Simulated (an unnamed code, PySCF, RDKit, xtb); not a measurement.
# C2H4B+: a search for the lowest isomer, part 2 of 2

Task: start from the formula C2H4B+ (charge +1), draw up candidate structures, narrow them down in stages, and characterise the one that lies lowest at 400 K.

xtb, the unnamed code and PySCF; isolated molecules.

## 11. The ranking

Energies in kcal/mol from c040a; G adds the thermal terms to the CCSD(T)/def2-TZVPP energy. The columns left of the relaxed level are at the tight-binding geometries.

```
label              SMILES     spin  GFN2-xTB  HF/STO-3G  r2SCAN-D4/def2-SVP  PBE0-D3(BJ)/pcseg-1  HF/def2-TZVPP  MP2/def2-TZVPP  CCSD(T)/def2-TZVPP     G  share at equilibrium     T1
c040a            [BH+]C=C  singlet       0.0        0.0                 0.0                  0.0            0.0             0.0                 0.0   0.0                82.5 %  0.016
 c866           B1[CH+]C1  singlet      -0.6       19.3                -2.2                  0.7            8.6            -0.9                 1.4   1.2                17.5 %  0.011
c523a  [BH2-]1[CH+][CH+]1  singlet      -0.6       32.1                11.6                 15.7           28.2            14.2                16.8  15.4               < 0.1 %  0.012
```

Lowest found: c040a, `[BH+]C=C`, a singlet of point group Cs. Bond lengths: C1–C2 1.360 Å, C1–B3 1.445 Å, B3–H4 1.182 Å, C1–H5 1.097 Å, C2–H6 1.092 Å, C2–H7 1.092 Å. Angles: C2–C1–B3 120.8°, C1–C2–H6 120.5°, C1–C2–H7 122.9°, C2–C1–H5 120.3°, B3–C1–H5 118.9°, C1–B3–H4 179.5°, H6–C2–H7 116.5°.

```xyz
7

C    -2.0703    0.5554   -1.3537
C    -1.3985    1.3216   -0.4528
B    -2.4003   -0.8196   -1.0551
H    -2.6655   -1.9429   -0.8016
H    -2.3711    0.9743   -2.3224
H    -1.1512    2.3602   -0.6827
H    -1.0791    0.9490    0.5224
```

## 12. Density, orbitals and dipole (PBE0/def2-TZVPD)

Contents of input.yaml:

```yaml
crystal:
  periodic: [false, false, false]
  atoms:
    - {symbol: C, position_ang: [-2.070334, 0.555367, -1.353663]}
    - {symbol: C, position_ang: [-1.398486, 1.321606, -0.452807]}
    - {symbol: B, position_ang: [-2.400316, -0.819586, -1.055107]}
    - {symbol: H, position_ang: [-2.665486, -1.942864, -0.801605]}
    - {symbol: H, position_ang: [-2.371076, 0.974338, -2.322424]}
    - {symbol: H, position_ang: [-1.151176, 2.360228, -0.682704]}
    - {symbol: H, position_ang: [-1.079103, 0.948959, 0.522365]}
basis:
  gaussian: {orbitals: def2-TZVPD}
total_charge: 1
hamiltonian: {xc: pbe0}
output: {forces: true, orbitals: {seedname: orbitals}}
```

On the command line:

```
dft run input.yaml --threads 1 --pin off --max-ram 2610MiB --events-out events.jsonl --progress --plain --runs-dir runs
```

Standard output, cut to the lines that bear on the results:

```text
Warning: RAYON_NUM_THREADS=1 ignored (pool sized by the plan → 1); use --threads N
Functional definition: PBE0
  name "PBE0"
[...]
717 factors; their error is unknown
[...]
mean field -2802.49598720 eV, -102.9898279296 hartree, gradient 5.3e-5 eV, S^2 0.000000; 0 other end points of the search recorded, 0 dependent functions left out
[...]
reference -2802.49601453 eV, -102.9898289338 hartree; 10, 10 occupied and 137, 137 virtual orbitals, 717 factors
Total energy: -2802.49601453 eV, -102.9898289338 hartree
Atom 0 at    -2.070334     0.555367    -1.353663 Å, force    -0.025000     0.056967    -0.097063 eV/Å
Atom 1 at    -1.398486     1.321606    -0.452807 Å, force     0.008786    -0.013224     0.029120 eV/Å
Atom 2 at    -2.400316    -0.819586    -1.055107 Å, force     0.036273    -0.000201     0.079448 eV/Å
Atom 3 at    -2.665486    -1.942864    -0.801605 Å, force     0.036457     0.159072    -0.038237 eV/Å
Atom 4 at    -2.371076     0.974338    -2.322424 Å, force     0.056328    -0.057826     0.166134 eV/Å
Atom 5 at    -1.151176     2.360228    -0.682704 Å, force    -0.043190    -0.189152     0.045944 eV/Å
Atom 6 at    -1.079103     0.948959     0.522365 Å, force    -0.069654     0.044365    -0.185345 eV/Å
Dipole moment:    -0.122325    -0.390992     0.022580 e Å
```

Wall time 3.3 s (1 thread of Arm Neoverse V2, shared host).

## 13. Frequencies after a tight-binding relaxation (GFN2-xTB)

Contents of start.xyz:

```xyz
7
c040a
C     -2.070334     0.555367    -1.353663
C     -1.398486     1.321606    -0.452807
B     -2.400316    -0.819586    -1.055107
H     -2.665486    -1.942864    -0.801605
H     -2.371076     0.974338    -2.322424
H     -1.151176     2.360228    -0.682704
H     -1.079103     0.948959     0.522365
```

On the command line:

```
xtb start.xyz --gfn 2 --ohess tight --chrg 1
```

Standard output, cut to the lines that bear on the results:

```text
* xtb version 6.7.1
[...]
          :  # basis functions                  16          :
[...]
          :  # electrons                        14          :
[...]
          :  Hamiltonian                  GFN2-xTB          :
[...]
          :  net charge                          1          :
          :  unpaired electrons                  0          :
[...]
   *** convergence criteria satisfied after 13 iterations ***
[...]
   *** GEOMETRY OPTIMIZATION CONVERGED AFTER 13 ITERATIONS ***
[...]
   *** convergence criteria satisfied after 3 iterations ***
[...]
         ::                     SUMMARY                     ::
         :::::::::::::::::::::::::::::::::::::::::::::::::::::
         :: total energy              -6.987443177411 Eh    ::
         :: gradient norm              0.000607884533 Eh/a0 ::
         :: HOMO-LUMO gap              2.577502316681 eV    ::
         ::.................................................::
         :: SCC energy                -7.127110890893 Eh    ::
         :: -> isotropic ES            0.127385520309 Eh    ::
         :: -> anisotropic ES         -0.017225479134 Eh    ::
         :: -> anisotropic XC          0.007015701848 Eh    ::
         :: -> dispersion             -0.001792900976 Eh    ::
         :: repulsion energy           0.139667713481 Eh    ::
         :: add. restraining           0.000000000000 Eh    ::
         :: total charge               1.000000000000 e     ::
         :::::::::::::::::::::::::::::::::::::::::::::::::::::
[...]
         7        2.0000           -0.6756730             -18.3860 (HOMO)
         8                         -0.5809515             -15.8085 (LUMO)
[...]
     #   Z          covCN         q      C6AA      α(0)
     1   6          2.808    -0.060    29.487     8.896
     2   6          2.832     0.024    27.458     8.587
     3   5          1.852     0.376    33.115    12.120
     4   1          0.945     0.103     1.757     2.072
     5   1          0.921     0.222     0.996     1.561
     6   1          0.925     0.169     1.268     1.761
     7   1          0.925     0.166     1.287     1.774
[...]
          | TOTAL ENERGY               -6.987443177411 Eh   |
          | TOTAL ENTHALPY             -6.933645087486 Eh   |
          | TOTAL FREE ENERGY          -6.963503357775 Eh   |
          | GRADIENT NORM               0.000607785483 Eh/α |
[...]
```

## 14. Electronic excitations (TD-B3LYP/def2-SVPD)

An in-house driver calls PySCF's response routines at TD-B3LYP/def2-SVPD; it has no typed input.

Standard output:

```text
coarse grid: 5744 points
cycle   1  E = -102.9804894740  dE =  3.924e-01  |g| = 2.784e-01  |ddm| = 3.857e+00
cycle   2  E = -102.9552258743  dE =  2.526e-02  |g| = 3.990e-01  |ddm| = 8.970e-01
cycle   3  E = -103.0047954804  dE = -4.957e-02  |g| = 8.171e-02  |ddm| = 6.050e-01
cycle   4  E = -103.0063936924  dE = -1.598e-03  |g| = 3.596e-02  |ddm| = 1.062e-01
cycle   5  E = -103.0067364739  dE = -3.428e-04  |g| = 7.143e-03  |ddm| = 5.439e-02
cycle   6  E = -103.0067542074  dE = -1.773e-05  |g| = 9.326e-04  |ddm| = 1.448e-02
cycle   7  E = -103.0067544690  dE = -2.616e-07  |g| = 1.913e-04  |ddm| = 1.732e-03
final grid: 55112 points
cycle   8  E = -103.0287652181  dE = -1.414e-05  |g| = 3.316e-03  |ddm| = 5.880e-02
cycle   9  E = -103.0287622939  dE =  2.924e-06  |g| = 4.548e-03  |ddm| = 8.567e-03
cycle  10  E = -103.0287682713  dE = -5.977e-06  |g| = 6.915e-04  |ddm| = 5.299e-03
cycle  11  E = -103.0287684287  dE = -1.575e-07  |g| = 1.878e-04  |ddm| = 1.086e-03
cycle  12  E = -103.0287684374  dE = -8.654e-09  |g| = 3.046e-05  |ddm| = 2.343e-04
cycle  13  E = -103.0287684377  dE = -3.063e-10  |g| = 7.283e-06  |ddm| = 7.252e-05
converged SCF energy = -103.0287684377

Static polarisability (au): isotropic 32.945, principal 21.868 29.054 47.912

Singlet excitations
state   eV       nm        f      main configurations
  1   4.7191    262.7   0.00021   H->L+1 1.00
  2   5.6481    219.5   0.00000   H-1->L 0.99
  3   5.7558    215.4   0.25269   H->L 0.92
  4   6.4849    191.2   0.00788   H-1->L+1 0.95
  5   7.4718    165.9   0.00312   H-2->L 0.99
  6   8.3253    148.9   0.02519   H-2->L+1 0.84, H-3->L+1 0.12
  7   8.3548    148.4   0.00311   H-3->L 0.93
  8   9.3110    133.2   0.14287   H->L+2 0.82

Triplet excitations (Tamm-Dancoff, eV): 3.2384 4.4718 5.1579
```

The roots found:

| excited state | energy (eV) | strength |
| --- | --- | --- |
| 1 | 4.719 | 0.0002 |
| 2 | 5.648 | 0.0000 |
| 3 | 5.756 | 0.2527 |
| 4 | 6.485 | 0.0079 |
| 5 | 7.472 | 0.0031 |
| 6 | 8.325 | 0.0252 |
| 7 | 8.355 | 0.0031 |
| 8 | 9.311 | 0.1429 |

## 15. NMR shieldings (GIAO PBE0/pcSseg-1)

An in-house driver calls PySCF's response routines at GIAO PBE0/pcSseg-1; it has no typed input.

Standard output:

```text
coarse grid: 5744 points
cycle   1  E = -102.8990820976  dE =  4.269e-01  |g| = 2.565e-01  |ddm| = 2.163e+00
cycle   2  E = -102.8910266808  dE =  8.055e-03  |g| = 3.153e-01  |ddm| = 5.024e-01
cycle   3  E = -102.9210929891  dE = -3.007e-02  |g| = 6.424e-02  |ddm| = 2.669e-01
cycle   4  E = -102.9220327365  dE = -9.397e-04  |g| = 2.898e-02  |ddm| = 5.474e-02
cycle   5  E = -102.9222389203  dE = -2.062e-04  |g| = 6.993e-03  |ddm| = 2.448e-02
cycle   6  E = -102.9222547606  dE = -1.584e-05  |g| = 8.498e-04  |ddm| = 6.936e-03
cycle   7  E = -102.9222549543  dE = -1.937e-07  |g| = 1.694e-04  |ddm| = 8.137e-04
final grid: 55112 points
cycle   8  E = -102.9393586336  dE = -1.288e-05  |g| = 4.358e-03  |ddm| = 1.359e-02
cycle   9  E = -102.9393563303  dE =  2.303e-06  |g| = 5.202e-03  |ddm| = 6.197e-03
cycle  10  E = -102.9393636676  dE = -7.337e-06  |g| = 8.410e-04  |ddm| = 3.753e-03
cycle  11  E = -102.9393638954  dE = -2.278e-07  |g| = 2.343e-04  |ddm| = 8.210e-04
cycle  12  E = -102.9393639088  dE = -1.341e-08  |g| = 3.686e-05  |ddm| = 1.601e-04
cycle  13  E = -102.9393639092  dE = -3.862e-10  |g| = 7.152e-06  |ddm| = 3.454e-05
converged SCF energy = -102.9393639092

GIAO shielding tensors (ppm)
atom      isotropic    diamagn.    paramagn.     s11        s22        s33       span
  0 C       63.708     261.973    -198.265    -34.836     68.044    157.916    192.752
  1 C      -30.479     257.819    -288.298   -198.898    -80.887    188.347    387.246
  2 B        8.474     198.291    -189.817    -73.332    -33.979    132.735    206.068
  3 H       25.117      25.175      -0.058     23.714     24.324     27.311      3.598
  4 H       23.415      25.329      -1.913     21.527     23.525     25.194      3.668
  5 H       21.625      27.824      -6.199     16.029     22.966     25.881      9.852
  6 H       21.796      31.943     -10.148     15.252     24.200     25.935     10.683
```

Isotropic shieldings (absolute, not shifts):

| atoms | shielding (ppm) |
| --- | --- |
| C1 | 63.7 |
| C2 | -30.5 |
| B3 | 8.5 |
| H4 | 25.12 |
| H5 | 23.42 |
| H6 | 21.63 |
| H7 | 21.80 |

## 16. One electron fewer at the same geometry (PBE0/def2-TZVPD)

input.yaml, as its differences from that of step 12:

```diff
@@ -11,5 +11,9 @@
 basis:
-  gaussian: {orbitals: def2-TZVPD}
-total_charge: 1
-hamiltonian: {xc: pbe0}
-output: {forces: true, orbitals: {seedname: orbitals}}
+  gaussian:
+    orbitals: def2-TZVPD
+total_charge: 2
+magnetization:
+  spin_polarized: true
+  initial_magnetization: 1
+hamiltonian:
+  xc: {name: PBE0}
```

On the command line:

```
dft run input.yaml --threads 1 --pin off --max-ram 2610MiB --events-out events.jsonl --progress --plain --runs-dir runs
```

Standard output:

```text
Warning: RAYON_NUM_THREADS=1 ignored (pool sized by the plan → 1); use --threads N
Functional definition: PBE0
  name "PBE0"
  parameter a = 0.25
  parameter kappa = 0.804
  parameter beta = 0.06672455060314922
  exchange = (1 - a)*pbe_x(kappa = kappa, mu = beta*pi^2/3) + a*exact_x
  correlation = pbe_c(beta = beta)
717 factors; their error is unknown
mean field evaluation 1: about -2759.6541 eV, gradient 6.3e1 eV
mean field evaluation 2: about -2623.9388 eV, gradient 1.4e2 eV
mean field evaluation 4: about -2773.6004 eV, gradient 3.7e1 eV
mean field evaluation 8: about -2784.7420 eV, gradient 5.7e-1 eV
mean field evaluation 16: about -2784.7156 eV, gradient 2.8e-4 eV
mean field -2784.71560742 eV, -102.3364110245 hartree, gradient 1.6e-5 eV, S^2 0.752359; 2 other end points of the search recorded, 0 dependent functions left out
reference -2784.71563240 eV, -102.3364119426 hartree; 10, 9 occupied and 137, 138 virtual orbitals, 717 factors
Total energy: -2784.71563240 eV, -102.3364119426 hartree
```

It took 5.4 s on 1 thread of Arm Neoverse V2, shared host.

Difference from the parent: 17.78 eV.

## 17. One electron more at the same geometry (PBE0/def2-TZVPD)

Contents of input.yaml:

```yaml
crystal:
  periodic: [false, false, false]
  atoms:
    - symbol: C
      position_ang: [-2.070334, 0.555367, -1.353663]
    - symbol: C
      position_ang: [-1.398486, 1.321606, -0.452807]
    - symbol: B
      position_ang: [-2.400316, -0.819586, -1.055107]
    - symbol: H
      position_ang: [-2.665486, -1.942864, -0.801605]
    - symbol: H
      position_ang: [-2.371076, 0.974338, -2.322424]
    - symbol: H
      position_ang: [-1.151176, 2.360228, -0.682704]
    - symbol: H
      position_ang: [-1.079103, 0.948959, 0.522365]
basis:
  gaussian:
    orbitals: def2-TZVPD
magnetization:
  spin_polarized: true
  initial_magnetization: 1
hamiltonian:
  xc: pbe0
scf:
  lower_state_search: off
```

On the command line:

```
dft run input.yaml --threads 1 --pin off --max-ram 2610MiB --events-out events.jsonl --progress --plain --runs-dir runs
```

Standard output, cut to the lines that bear on the results:

```text
Warning: RAYON_NUM_THREADS=1 ignored (pool sized by the plan → 1); use --threads N
Functional definition: PBE0
  name "PBE0"
[...]
717 factors; their error is unknown
[...]
mean field -2809.45741586 eV, -103.2456557143 hartree, gradient 4.8e-6 eV, S^2 0.780558; 0 other end points of the search recorded, 0 dependent functions left out
reference -2809.45744944 eV, -103.2456569484 hartree; 11, 10 occupied and 136, 137 virtual orbitals, 717 factors
Total energy: -2809.45744944 eV, -103.2456569484 hartree
Checks for a lower state left out: stability, starts, cluster_reference, orbital_swaps, neighbouring_geometries, increment
```

Run time: 3.3 s. Hardware: 1 thread of Arm Neoverse V2, shared host.

Parent less the species with the added electron: 6.96 eV.

## 18. The triplet at the same geometry (PBE0/def2-TZVPD)

Contents of input.yaml:

```yaml
crystal:
  periodic: [false, false, false]
  atoms:
    - {symbol: C, position_ang: [-2.070334, 0.555367, -1.353663]}
    - {symbol: C, position_ang: [-1.398486, 1.321606, -0.452807]}
    - {symbol: B, position_ang: [-2.400316, -0.819586, -1.055107]}
    - {symbol: H, position_ang: [-2.665486, -1.942864, -0.801605]}
    - {symbol: H, position_ang: [-2.371076, 0.974338, -2.322424]}
    - {symbol: H, position_ang: [-1.151176, 2.360228, -0.682704]}
    - {symbol: H, position_ang: [-1.079103, 0.948959, 0.522365]}
basis:
  gaussian: {orbitals: def2-TZVPD}
total_charge: 1
magnetization: {spin_polarized: true, initial_magnetization: 2}
hamiltonian: {xc: pbe0}
```

On the command line:

```
dft run input.yaml --threads 1 --pin off --max-ram 2610MiB --events-out events.jsonl --progress --plain --runs-dir runs
```

Standard output:

```text
Warning: RAYON_NUM_THREADS=1 ignored (pool sized by the plan → 1); use --threads N
Functional definition: PBE0
  name "PBE0"
  parameter a = 0.25
  parameter kappa = 0.804
  parameter beta = 0.06672455060314922
  exchange = (1 - a)*pbe_x(kappa = kappa, mu = beta*pi^2/3) + a*exact_x
  correlation = pbe_c(beta = beta)
717 factors; their error is unknown
mean field evaluation 1: about -2774.1689 eV, gradient 6.3e1 eV
mean field evaluation 2: about -2609.9345 eV, gradient 1.4e2 eV
mean field evaluation 4: about -2798.6448 eV, gradient 1.1e1 eV
mean field evaluation 8: about -2799.3357 eV, gradient 2.0e-1 eV
mean field evaluation 16: about -2799.3183 eV, gradient 1.8e-4 eV
mean field -2799.31832319 eV, -102.8730509312 hartree, gradient 4.0e-5 eV, S^2 2.007317; 2 other end points of the search recorded, 0 dependent functions left out
reference -2799.31835340 eV, -102.8730520413 hartree; 11, 9 occupied and 136, 138 virtual orbitals, 717 factors
Total energy: -2799.31835340 eV, -102.8730520413 hartree
```

Run time: 5.7 s. Hardware: 1 thread of Arm Neoverse V2, shared host.

It lies 3.18 eV above the singlet.

## 19. Stability of the closed-shell solution (PBE0/def2-SVP)

Contents of input.py:

```python
# [BH+]C=C
from pyscf import gto, dft

molecule = gto.M(
    atom=[
    ('C', (-2.070334, 0.555367, -1.353663)),
    ('C', (-1.398486, 1.321606, -0.452807)),
    ('B', (-2.400316, -0.819586, -1.055107)),
    ('H', (-2.665486, -1.942864, -0.801605)),
    ('H', (-2.371076, 0.974338, -2.322424)),
    ('H', (-1.151176, 2.360228, -0.682704)),
    ('H', (-1.079103, 0.948959, 0.522365)),
],
    max_memory=1860,
    charge=1,
    basis='def2-svp',
    verbose=3,
)

mf = dft.RKS(molecule)
mf.xc = 'pbe0'
mf = mf.density_fit(auxbasis='def2-universal-jkfit')
mf.max_cycle = 100
mf.grids.level = 3
mf.kernel()
if not mf.converged:
    mf = mf.newton().run(mf.mo_coeff, mf.mo_occ)

etot = mf.e_tot
print(f'total energy: {etot:.8f} hartree')
mo_i, mo_e, stable_i, stable_e = mf.stability(internal=True, external=True, return_status=True)
print('stable: internal', stable_i, 'external', stable_e)
```

On the command line:

```
OMP_NUM_THREADS=1 python input.py
```

Standard output:

```text
converged SCF energy = -102.877104279879
total energy: -102.87710428 hartree
<class 'pyscf.df.df_jk.DFRKS'> wavefunction is stable in the internal stability analysis
<class 'pyscf.df.df_jk.DFRKS'> wavefunction is stable in the real -> complex stability analysis
<class 'pyscf.df.df_jk.DFRKS'> wavefunction is stable in the RHF/RKS -> UHF/UKS stability analysis
stable: internal True external True
```

## 20. Summary of results

What follows sums up all 2 parts.

```
                                                      quantity                                                                    value
                                        lowest structure found                                                    [BH+]C=C, singlet, Cs
                                                 next finalist                             B1[CH+]C1, singlet, 1.2 kcal/mol higher in G
                     share at equilibrium, among the finalists                                                                   82.5 %
                                                        funnel  16 starts, 9 minima at GFN2-xTB, 11 screening runs, 4 relaxed, 3 ranked
harmonic wavenumbers, lowest and highest (PBE0-D3(BJ)/pcseg-1)                                                        197 and 3280 cm⁻¹
                           rotational constants, same geometry                                               1.936, 0.3728, 0.3126 cm⁻¹
                                 HOMO energy (PBE0/def2-TZVPD)                                                                -15.28 eV
                                 LUMO energy (PBE0/def2-TZVPD)                                                                 -9.13 eV
                               HOMO–LUMO gap (PBE0/def2-TZVPD)                                                                  6.14 eV
                        lowest excitation (TD-B3LYP/def2-SVPD)                                                      4.72 eV (f = 0.000)
                  strongest of the states computed, same level                                                      5.76 eV (f = 0.253)
           lowest triplet excitation, same level, Tamm-Dancoff                                                                  3.24 eV
                                    vertical ionisation energy                                                                 17.78 eV
                vertical recombination energy (electron added)                                                                  6.96 eV
                                 vertical triplet less singlet                                                                 +3.18 eV
```

**Reading.** The lowest structure found is `[BH+]C=C`. Its margin of 1.2 kcal/mol is inside the likely error of CCSD(T)/def2-TZVPP with harmonic terms (about 2 kcal/mol), so the order of the first two is not settled. HF/STO-3G, PBE0-D3(BJ)/pcseg-1 and HF/def2-TZVPP already put its bonding pattern lowest among the structures in one piece; GFN2-xTB favours the singlet B[C+]=C (c722a, not a finalist); r2SCAN-D4/def2-SVP and MP2/def2-TZVPP favour the singlet B1[CH+]C1. The search is not exhaustive (a finite list of starts, one conformer a finalist), so a lower isomer can't be ruled out. Patterns outside the rules of the enumeration were met only by chance.
